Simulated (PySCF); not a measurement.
**BCl (SMILES [B]Cl) at CCSD(T)/def2-TZVPPD**

Aim: the vertical ionisation energy of BCl at CCSD(T)/def2-TZVPPD, from 2 runs. 

The results are computed with PySCF 2.14.0.

2 further runs of the same task are left out: 2 set aside as unsound or not needed.

### Step 1. The system as given

BCl has 2 atoms, charge 0, and is taken as a singlet. SMILES: `[B]Cl`. Geometry: relaxed at PBE0-D4/def2-TZVP.

Bond lengths: B1–Cl2 1.718 Å.

### Step 2. The energy at CCSD(T)/def2-TZVPPD

Input file calc.py:

```python
from pyscf import gto, cc

system = gto.M(
    atom='''
B      0.000000     0.000000    -0.131638
Cl     0.000000     0.000000     3.114628
''',
    verbose=4,
    spin=0,
    max_memory=1860,
    unit='bohr',
    basis='def2-tzvppd',
)

hf = system.RHF()
hf.conv_tol = 1e-10
hf.kernel()
if not hf.converged:
    hf = hf.newton().run(hf.mo_coeff, hf.mo_occ)

mycc = cc.CCSD(hf, frozen=6)
mycc.kernel()
e_t = mycc.ccsd_t()
energy = mycc.e_tot + e_t
print('Final energy', energy)
```

The run is started by

```
$ OMP_NUM_THREADS=1 python calc.py
```

The log of the run:

```text
PySCF version 2.14.0

[INPUT] num. atoms = 2
[INPUT] num. electrons = 22
[INPUT] charge = 0
[INPUT] spin (= nelec alpha-beta = 2S) = 0
[INPUT] symmetry False subgroup None
[INPUT] Mole.unit = bohr
[INPUT] Symbol           X                Y                Z      unit          X                Y                Z       unit  Magmom
[INPUT]  1 B      0.000000000000   0.000000000000  -0.069659829691 AA    0.000000000000   0.000000000000  -0.131638000000 Bohr   0.0
[INPUT]  2 Cl     0.000000000000   0.000000000000   1.648190158093 AA    0.000000000000   0.000000000000   3.114628000000 Bohr   0.0

nuclear repulsion = 26.1839294746641
number of shells = 30
number of NR pGTOs = 124
number of NR cGTOs = 88
basis = def2-tzvppd
ecp = {}

******** <class 'pyscf.scf.hf.RHF'> ********
method = RHF
initial guess = minao
damping factor = 0
level_shift factor = 0
DIIS = <class 'pyscf.scf.diis.CDIIS'>
diis_start_cycle = 1
diis_space = 8
diis_damp = 0
SCF conv_tol = 1e-10
SCF conv_tol_grad = None
SCF max_cycles = 50
direct_scf = True
direct_scf_tol = 1e-13
Set gradient conv threshold to 1e-05
Initial guess from minao.
init E= -484.222255495256
  HOMO = -0.246862553908407  LUMO = 0.0325597535180319  gap/eV = 7.60347
cycle= 1 E= -484.118109286613  delta_E= 0.104  |g|= 0.26  |ddm|= 0.972
  HOMO = -0.41520524572212  LUMO = 0.0268652541561348  gap/eV = 12.02935
cycle= 2 E= -484.142417314654  delta_E= -0.0243  |g|= 0.148  |ddm|= 0.386
  HOMO = -0.383696392258415  LUMO = 0.0508345826953708  gap/eV = 11.82419
cycle= 3 E= -484.148025410544  delta_E= -0.00561  |g|= 0.0291  |ddm|= 0.128
  HOMO = -0.379131936934474  LUMO = 0.0500834201824956  gap/eV = 11.67954
cycle= 4 E= -484.148673951698  delta_E= -0.000649  |g|= 0.011  |ddm|= 0.0664
  HOMO = -0.380297281420631  LUMO = 0.0498499182298976  gap/eV = 11.70490
cycle= 5 E= -484.148785320173  delta_E= -0.000111  |g|= 0.00273  |ddm|= 0.0297
  HOMO = -0.380416005109222  LUMO = 0.0498271767276954  gap/eV = 11.70751
cycle= 6 E= -484.148792076035  delta_E= -6.76e-06  |g|= 0.000945  |ddm|= 0.00592
  HOMO = -0.380433409147233  LUMO = 0.0498248114284029  gap/eV = 11.70792
cycle= 7 E= -484.148792913371  delta_E= -8.37e-07  |g|= 0.000184  |ddm|= 0.0021
  HOMO = -0.380416071381035  LUMO = 0.0498284145946075  gap/eV = 11.70755
cycle= 8 E= -484.148792934906  delta_E= -2.15e-08  |g|= 2.68e-05  |ddm|= 0.000401
  HOMO = -0.380419529796058  LUMO = 0.0498295925022946  gap/eV = 11.70767
cycle= 9 E= -484.148792935391  delta_E= -4.85e-10  |g|= 4.64e-06  |ddm|= 9.88e-05
  HOMO = -0.380419105702263  LUMO = 0.0498296996545905  gap/eV = 11.70767
cycle= 10 E= -484.148792935406  delta_E= -1.52e-11  |g|= 7.71e-07  |ddm|= 2.27e-05
  HOMO = -0.380419218402636  LUMO = 0.0498297166338459  gap/eV = 11.70767
Extra cycle  E= -484.148792935407  delta_E= -1.36e-12  |g|= 2.76e-07  |ddm|= 2.06e-06
converged SCF energy = -484.148792935407

******** <class 'pyscf.cc.ccsd.CCSD'> ********
CC2 = 0
CCSD nocc = 5, nmo = 82
frozen orbitals 6
max_cycle = 50
direct = 0
conv_tol = 1e-07
conv_tol_normt = 1e-05
diis_space = 6
diis_start_cycle = 0
diis_start_energy_diff = 1e+09
Init t2, MP2 energy = -484.409987320651  E_corr(MP2) -0.261194385243446
Init E_corr(CCSD) = -0.261194385243486
cycle = 1  E_corr(CCSD) = -0.278785844290968  dE = -0.017591459  norm(t1,t2) = 0.0572978
cycle = 2  E_corr(CCSD) = -0.286834961477121  dE = -0.00804911719  norm(t1,t2) = 0.0248954
cycle = 3  E_corr(CCSD) = -0.289493991137232  dE = -0.00265902966  norm(t1,t2) = 0.0141787
cycle = 4  E_corr(CCSD) = -0.2912706579311  dE = -0.00177666679  norm(t1,t2) = 0.00604394
cycle = 5  E_corr(CCSD) = -0.291014155408534  dE = 0.000256502523  norm(t1,t2) = 0.00127852
cycle = 6  E_corr(CCSD) = -0.291004384855038  dE = 9.7705535e-06  norm(t1,t2) = 0.000310261
cycle = 7  E_corr(CCSD) = -0.291023513278585  dE = -1.91284235e-05  norm(t1,t2) = 9.33141e-05
cycle = 8  E_corr(CCSD) = -0.291022812773711  dE = 7.00504874e-07  norm(t1,t2) = 2.29717e-05
cycle = 9  E_corr(CCSD) = -0.291021972294571  dE = 8.4047914e-07  norm(t1,t2) = 8.03616e-06
cycle = 10  E_corr(CCSD) = -0.291022130979865  dE = -1.58685294e-07  norm(t1,t2) = 2.29567e-06
cycle = 11  E_corr(CCSD) = -0.291022165717329  dE = -3.47374638e-08  norm(t1,t2) = 8.10394e-07
CCSD converged
E(CCSD) = -484.4398151011245  E_corr = -0.2910221657173288
CCSD(T) correction = -0.0140303478500533
Final energy -484.45384544897456
```

It took 11 s on 1 thread of Arm Neoverse V1, shared host; peak memory 0.38 GiB.

### Step 3. The doublet cation

Input file input.py:

```python
from pyscf import gto, scf, cc

mol = gto.M(
    atom='B -0.000000 -0.000000 -0.069660; Cl 0.000000 0.000000 1.648190',
    max_memory=1860,
    basis='def2-tzvppd',
    charge=1,
    verbose=4,
    spin=1,
)

mf = scf.UHF(mol)
mf.conv_tol = 1e-10
mf.kernel()
if not mf.converged:
    mf = mf.newton().run(mf.mo_coeff, mf.mo_occ)

mycc = cc.CCSD(mf, frozen=6)
mycc.kernel()
e_t = mycc.ccsd_t()
e_final = mycc.e_tot + e_t
print('Final energy', e_final)
```

The run is started by

```
$ OMP_NUM_THREADS=1 python input.py
```

The log of the run:

```text
PySCF version 2.14.0

[INPUT] num. atoms = 2
[INPUT] num. electrons = 21
[INPUT] charge = 1
[INPUT] spin (= nelec alpha-beta = 2S) = 1
[INPUT] symmetry False subgroup None
[INPUT] Mole.unit = angstrom
[INPUT] Symbol           X                Y                Z      unit          X                Y                Z       unit  Magmom
[INPUT]  1 B      0.000000000000   0.000000000000  -0.069660000000 AA    0.000000000000   0.000000000000  -0.131638321837 Bohr   0.0
[INPUT]  2 Cl     0.000000000000   0.000000000000   1.648190000000 AA    0.000000000000   0.000000000000   3.114627701247 Bohr   0.0

nuclear repulsion = 26.183929288471
number of shells = 30
number of NR pGTOs = 124
number of NR cGTOs = 88
basis = def2-tzvppd
ecp = {}

******** <class 'pyscf.scf.uhf.UHF'> ********
method = UHF
initial guess = minao
damping factor = 0
level_shift factor = 0
DIIS = <class 'pyscf.scf.diis.CDIIS'>
diis_start_cycle = 1
diis_space = 8
diis_damp = 0
SCF conv_tol = 1e-10
SCF conv_tol_grad = None
SCF max_cycles = 50
direct_scf = True
direct_scf_tol = 1e-13
number electrons alpha = 11  beta = 10
Set gradient conv threshold to 1e-05
init E= -484.222255478562
[... the frontier-level lines of each cycle are left out ...]

cycle= 1 E= -483.708278387326  delta_E= 0.514  |g|= 0.311  |ddm|= 0.79
cycle= 2 E= -483.795090233017  delta_E= -0.0868  |g|= 0.175  |ddm|= 0.472
cycle= 3 E= -483.812869168807  delta_E= -0.0178  |g|= 0.0513  |ddm|= 0.152
cycle= 4 E= -483.816684077745  delta_E= -0.00381  |g|= 0.0229  |ddm|= 0.0871
cycle= 5 E= -483.817736779055  delta_E= -0.00105  |g|= 0.00996  |ddm|= 0.0458
cycle= 6 E= -483.81796039858  delta_E= -0.000224  |g|= 0.00522  |ddm|= 0.0206
cycle= 7 E= -483.818044499633  delta_E= -8.41e-05  |g|= 0.00212  |ddm|= 0.016
cycle= 8 E= -483.818062777274  delta_E= -1.83e-05  |g|= 0.000735  |ddm|= 0.00869
cycle= 9 E= -483.81806492866  delta_E= -2.15e-06  |g|= 0.000354  |ddm|= 0.00217
cycle= 10 E= -483.818065495788  delta_E= -5.67e-07  |g|= 0.000142  |ddm|= 0.00124
cycle= 11 E= -483.818065567722  delta_E= -7.19e-08  |g|= 3.67e-05  |ddm|= 0.000481
cycle= 12 E= -483.818065570454  delta_E= -2.73e-09  |g|= 6.34e-06  |ddm|= 9.29e-05
cycle= 13 E= -483.818065570511  delta_E= -5.7e-11  |g|= 1.7e-06  |ddm|= 1.4e-05
Extra cycle  E= -483.818065570515  delta_E= -4.32e-12  |g|= 9.01e-07  |ddm|= 2.46e-06
converged SCF energy = -483.818065570515  <S^2> = 0.76036287  2S+1 = 2.0103362

******** <class 'pyscf.cc.uccsd.UCCSD'> ********
CC2 = 0
CCSD nocc = (np.int64(5), np.int64(4)), nmo = (82, 82)
frozen orbitals 6
max_cycle = 50
direct = 0
conv_tol = 1e-07
conv_tol_normt = 1e-06
diis_space = 6
diis_start_cycle = 0
diis_start_energy_diff = 1e+09
Init t2, MP2 energy = -0.229849761238608
Init E_corr(UCCSD) = -0.229849761239441
cycle = 1  E_corr(UCCSD) = -0.240861272493966  dE = -0.0110115113  norm(t1,t2) = 0.0773465
cycle = 2  E_corr(UCCSD) = -0.248077860972595  dE = -0.00721658848  norm(t1,t2) = 0.027423
cycle = 3  E_corr(UCCSD) = -0.248558179553269  dE = -0.000480318581  norm(t1,t2) = 0.0198547
cycle = 4  E_corr(UCCSD) = -0.250753190364978  dE = -0.00219501081  norm(t1,t2) = 0.010617
cycle = 5  E_corr(UCCSD) = -0.250547797225018  dE = 0.00020539314  norm(t1,t2) = 0.00260628
cycle = 6  E_corr(UCCSD) = -0.250535413419229  dE = 1.23838058e-05  norm(t1,t2) = 0.000928039
cycle = 7  E_corr(UCCSD) = -0.250583568112309  dE = -4.81546931e-05  norm(t1,t2) = 0.000489532
cycle = 8  E_corr(UCCSD) = -0.250587130693879  dE = -3.56258157e-06  norm(t1,t2) = 0.000197934
cycle = 9  E_corr(UCCSD) = -0.250580622838211  dE = 6.50785567e-06  norm(t1,t2) = 8.84246e-05
cycle = 10  E_corr(UCCSD) = -0.250581486695004  dE = -8.63856793e-07  norm(t1,t2) = 3.26279e-05
cycle = 11  E_corr(UCCSD) = -0.250581171903016  dE = 3.14791987e-07  norm(t1,t2) = 1.28865e-05
cycle = 12  E_corr(UCCSD) = -0.250581451167821  dE = -2.79264805e-07  norm(t1,t2) = 5.16187e-06
cycle = 13  E_corr(UCCSD) = -0.250581386781462  dE = 6.43863582e-08  norm(t1,t2) = 2.50979e-06
cycle = 14  E_corr(UCCSD) = -0.250581348387195  dE = 3.83942677e-08  norm(t1,t2) = 1.27005e-06
cycle = 15  E_corr(UCCSD) = -0.250581304084725  dE = 4.43024699e-08  norm(t1,t2) = 5.34667e-07
UCCSD converged
E(UCCSD) = -484.0686468746  E_corr = -0.2505813040847249
UCCSD(T) correction = -0.0139034859520476
Final energy -484.08255036055203
```

It took 41 s on 1 thread of Arm Neoverse V1, shared host; peak memory 2.1 GiB.

### Step 4. What came out

Level: CCSD(T)/def2-TZVPPD, 6 core orbitals frozen.

```
                                                                  quantity          value
                                                 singlet BCl: total energy  -484.45385 Eh
                         singlet BCl: dipole moment (Hartree–Fock density)         1.45 D
                          singlet BCl: HOMO energy (Hartree–Fock orbitals)      -10.35 eV
                          singlet BCl: LUMO energy (Hartree–Fock orbitals)        1.36 eV
                        singlet BCl: HOMO–LUMO gap (Hartree–Fock orbitals)       11.71 eV
                  singlet BCl: correlation energy (6 core orbitals frozen)     -305.1 mEh
                                               singlet BCl: (T) correction     -14.03 mEh
                                                singlet BCl: T1 diagnostic          0.016
                                              doublet cation: total energy  -484.08255 Eh
doublet cation: HOMO energy (Hartree–Fock orbitals) (highest over α and β)      -21.22 eV
 doublet cation: LUMO energy (Hartree–Fock orbitals) (lowest over α and β)       -7.88 eV
               doublet cation: correlation energy (6 core orbitals frozen)     -264.5 mEh
                                            doublet cation: (T) correction     -13.90 mEh
                         doublet cation: ⟨S²⟩ of the reference determinant          0.760
                                             doublet cation: T1 diagnostic          0.024
                        vertical ionisation energy (to the doublet cation)      10.103 eV
```

What this shows: Removing an electron at fixed nuclei costs 10.10 eV (975 kJ/mol). The triples (singlet BCl) make up 4.6 % of the correlation energy. The triples (doublet cation) make up 5.3 % of the correlation energy.
